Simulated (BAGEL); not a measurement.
# A workflow on C3H4F2 (SMILES CC(F)=CF)

We compute the energy (HF/def2-SVP), then the energy (NEVPT2(2,2)/def2-SVP), then the energy (CASPT2(2,2)/def2-SVP) of C3H4F2. 

The results are computed with BAGEL 1.2.2.

1 further run of the same task is left out (set aside as unsound or not needed).

### Step 1. Starting point

C3H4F2 has 9 atoms, charge 0, and is taken as a singlet. As SMILES, `CC(F)=CF`. The C1–H7 distance was set to 1.476 Å, away from the relaxed value.

Bond lengths: C1–C2 1.476 Å, C2–F3 1.346 Å, C2–C4 1.323 Å, C4–F5 1.339 Å, C1–H6 1.089 Å, C1–H8 1.093 Å, C4–H9 1.082 Å. Angles: C1–C2–F3 114.4°, C1–C2–C4 128.4°, F3–C2–C4 117.1°, C2–C4–F5 120.9°, C2–C1–H6 110.3°, C2–C1–H8 110.3°, C2–C4–H9 124.5°, F5–C4–H9 114.6°, H6–C1–H8 109.0°. A long bond or contact: C1–H7 1.476 Å.

### Step 2. The energy at HF/def2-SVP (density fitting with svp-jkfit) (run 1)

Contents of input.json:

```json
{ "bagel": [

{
  "title": "molecule",
  "basis": "svp",
  "df_basis": "svp-jkfit",
  "angstrom": true,
  "geometry": [
    { "atom": "C", "xyz": [      -0.226371,      -0.569902,      -0.822710 ] },
    { "atom": "C", "xyz": [       0.320829,       0.529498,      -0.004710 ] },
    { "atom": "F", "xyz": [       1.661129,       0.642298,      -0.048410 ] },
    { "atom": "C", "xyz": [      -0.333571,       1.397498,       0.749090 ] },
    { "atom": "F", "xyz": [      -1.668671,       1.353898,       0.847190 ] },
    { "atom": "H", "xyz": [      -1.311671,      -0.598402,      -0.738910 ] },
    { "atom": "H", "xyz": [       0.324300,      -1.864700,      -0.376800 ] },
    { "atom": "H", "xyz": [       0.046229,      -0.434402,      -1.872910 ] },
    { "atom": "H", "xyz": [       0.134129,       2.183598,       1.326290 ] }
  ]
},

{
  "title": "hf"
},

{
  "title": "print",
  "file": "orbitals.molden",
  "orbitals": true
}

]}
```

Run with:

```bash
$ BAGEL_NUM_THREADS=1 BAGEL input.json > input.out
```

Log:

```text
* using 1 threads per process

  ===============================================================
  ===============================================================

  *** Geometry ***

  { "atom" : "C", "xyz" : [     -0.427779,     -1.076959,     -1.554697 ] },
  { "atom" : "C", "xyz" : [      0.606279,      1.000606,     -0.008901 ] },
  { "atom" : "F", "xyz" : [      3.139079,      1.213767,     -0.091482 ] },
[... 5 lines of this table left out ...]
  { "atom" : "H", "xyz" : [      0.253467,      4.126402,      2.506325 ] },

  Number of auxiliary basis functions:      451

  Since a DF basis is specified, we compute 2- and 3-index integrals:
    o Being stored without compression. Storage requirement is 0.029 GB

  Number of basis functions:       90
  Number of electrons      :       40

    * METHOD: MOLECULE                             0.40

  *** RHF ***

  === Nuclear Repulsion ===
   171.6334452640

      * DIIS with orbital gradients will be used.

  === RHF iteration (svp) ===
      0       -314.30603241          0.01509355           0.10
      1       -314.43423377          0.00825490           0.09
      2       -314.47104331          0.00164678           0.09
[... 11 lines of this table left out ...]
     14       -314.47313371          0.00000000           0.07
    * SCF iteration converged.

    * Permanent dipole moment:
           (    0.087172,     0.064446,     0.167063) a.u.

    * METHOD: HF                                   1.42

    * METHOD: PRINT                                0.02

  ===============================================================
```

Run time: 2.1 s. Hardware: 1 thread of Intel Xeon Platinum 8259CL at 2.50GHz (Skylake/Cascade Lake), shared host; peak memory 0.15 GiB.

### Step 3. The energy at NEVPT2(2,2)/def2-SVP (density fitting with svp-jkfit) (run 2)

Contents of input.json:

```json
{ "bagel" : [

{
  "title" : "molecule",
  "basis" : "svp",
  "df_basis" : "svp-jkfit",
  "angstrom" : true,
  "geometry" : [
    { "atom" : "C", "xyz" : [      -0.226371,      -0.569902,      -0.822710 ] },
    { "atom" : "C", "xyz" : [       0.320829,       0.529498,      -0.004710 ] },
    { "atom" : "F", "xyz" : [       1.661129,       0.642298,      -0.048410 ] },
    { "atom" : "C", "xyz" : [      -0.333571,       1.397498,       0.749090 ] },
    { "atom" : "F", "xyz" : [      -1.668671,       1.353898,       0.847190 ] },
    { "atom" : "H", "xyz" : [      -1.311671,      -0.598402,      -0.738910 ] },
    { "atom" : "H", "xyz" : [       0.324300,      -1.864700,      -0.376800 ] },
    { "atom" : "H", "xyz" : [       0.046229,      -0.434402,      -1.872910 ] },
    { "atom" : "H", "xyz" : [       0.134129,       2.183598,       1.326290 ] }
  ]
},

{ "title" : "hf" },

{ "title" : "nevpt2", "nstate" : 1, "nact" : 2, "nclosed" : 19, "active" : [19, 21], "maxiter" : 200, "natocc" : true, "ncore" : 5 },

{ "title" : "print", "file" : "orbitals.molden", "orbitals" : true }

]}
```

Run with:

```bash
$ BAGEL_NUM_THREADS=1 BAGEL input.json > input.out
```

Log:

```text
* using 1 threads per process

  ===============================================================
  ===============================================================

  *** Geometry ***

  { "atom" : "C", "xyz" : [     -0.427779,     -1.076959,     -1.554697 ] },
  { "atom" : "C", "xyz" : [      0.606279,      1.000606,     -0.008901 ] },
  { "atom" : "F", "xyz" : [      3.139079,      1.213767,     -0.091482 ] },
[... 5 lines of this table left out ...]
  { "atom" : "H", "xyz" : [      0.253467,      4.126402,      2.506325 ] },

[... 23 lines left out ...]
    * SCF iteration converged.
[... 1 line left out ...]
    * Permanent dipole moment:
[... 28 lines left out ...]
    * Second-order optimization converged. *
[... 9 lines left out ...]
     * ci vector, state   0, <S^2> = 0.0000
       2.     0.9859659943
       .2    -0.1669462732

  === DF-NEVPT2 calculation ===

    * 3-index integral transformation done
    * assembly done

      NEVPT2 correlation energy:   -0.7461925735      0.34

          (+0)     -0.6925399366
          (+0)'    -0.0145059787
          (+1)     -0.0065046344
          (+1)'    -0.0000000000
          (+2)     -0.0002640879
          (-1)     -0.0256648052
          (-1)'     0.0000000000
          (-2)     -0.0067131307

      NEVPT2 total energy:       -315.2465982268

    * METHOD: NEVPT2                               4.69

    * METHOD: PRINT                                0.02

  ===============================================================
```

It took 6.9 s on 1 thread of Intel Xeon Platinum 8259CL at 2.50GHz (Skylake/Cascade Lake), shared host; peak memory 0.15 GiB.

### Step 4. The energy at CASPT2(2,2)/def2-SVP (density fitting with svp-jkfit) (run 3)

input.json, as its differences from that of step 3:

```diff
@@ -22,5 +22,7 @@
 
-{ "title" : "nevpt2", "nstate" : 1, "nact" : 2, "nclosed" : 19, "active" : [19, 21], "maxiter" : 200, "natocc" : true, "ncore" : 5 },
+{ "title" : "casscf", "nstate" : 1, "nact" : 2, "nclosed" : 19, "active" : [19, 21], "maxiter" : 200, "natocc" : true },
 
-{ "title" : "print", "file" : "orbitals.molden", "orbitals" : true }
+{ "title" : "print", "file" : "orbitals.molden", "orbitals" : true },
+
+{ "title" : "smith", "method" : "caspt2", "ms" : true, "xms" : true, "sssr" : true, "shift" : 0.2, "shift_imag" : true, "ncore" : 5 }
```

Run with:

```bash
$ BAGEL_NUM_THREADS=1 BAGEL input.json > input.out
```

Log:

```text
* using 1 threads per process

  ===============================================================
  ===============================================================

  *** Geometry ***

  { "atom" : "C", "xyz" : [     -0.427779,     -1.076959,     -1.554697 ] },
  { "atom" : "C", "xyz" : [      0.606279,      1.000606,     -0.008901 ] },
  { "atom" : "F", "xyz" : [      3.139079,      1.213767,     -0.091482 ] },
[... 5 lines of this table left out ...]
  { "atom" : "H", "xyz" : [      0.253467,      4.126402,      2.506325 ] },

[... 25 lines left out ...]
    * Permanent dipole moment:
[... 37 lines left out ...]
     * ci vector, state   0, <S^2> = 0.0000
[... 21 lines left out ...]
       #      aibj      arbs      arbi      airj      risj      airs      arst      rist         Etot      error   time
[... 9 lines left out ...]
      ------------------------------------------------------------------------------------------------------------------

    * CASPT2 energy : state  0     -315.2499243531
        w/o shift correction       -315.2471669630
        reference weight              0.8307361942

    * METHOD: SMITH                                2.46

  ===============================================================
```

Wall time 11 s (1 thread of Intel Xeon Platinum 8259CL at 2.50GHz (Skylake/Cascade Lake), shared host); peak memory 0.29 GiB.

### Step 5. Results

| quantity | value |
| --- | --- |
| run 1, HF/def2-SVP: total energy | -314.47313 Eh |
| run 1, HF/def2-SVP: dipole moment | 0.51 D |
| run 1, HF/def2-SVP: HOMO energy | -10.06 eV |
| run 1, HF/def2-SVP: LUMO energy | 3.52 eV |
| run 1, HF/def2-SVP: HOMO–LUMO gap | 13.58 eV |
| run 2, NEVPT2(2,2)/def2-SVP: total energy | -315.24660 Eh |
| run 3, CASPT2(2,2)/def2-SVP: total energy | -315.24992 Eh |
